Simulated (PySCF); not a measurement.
Gas-phase reaction: N2 + 3 F2 + NH3 + 3 SiHF → 3 SiF3NH2

Energies from PySCF, thermal terms from the rigid-rotor harmonic-oscillator model, ideal gas at 1 bar. † marks an energy on the PBE0/def2-TZVP geometry and frequencies; other levels use their own. MP2 and CCSD(T) freeze the core. All species are closed-shell singlets. SiHF, SiF3NH2: computed as isolated molecules; such fragments, hydroxides, amides, oligomers or adducts are transient or little studied in the gas. MP2 isn't extrapolated to the basis-set limit. CCSD(T) isn't extrapolated to the basis-set limit.

| level | ΔH°(298 K), kJ |
|---|---|
| CCSD(T)/def2-SVP† | -3133 |
| CCSD(T)/def2-TZVPP† | -3372 |
| MP2/def2-SVP† | -3321 |
| PBE/def2-SVP | (withheld) |
| PBE0/def2-TZVP | (withheld) |

Q: Fill in the missing entries.

A: 
- PBE/def2-SVP, ΔH°(298 K), kJ: -3101
- PBE0/def2-TZVP, ΔH°(298 K), kJ: -3389
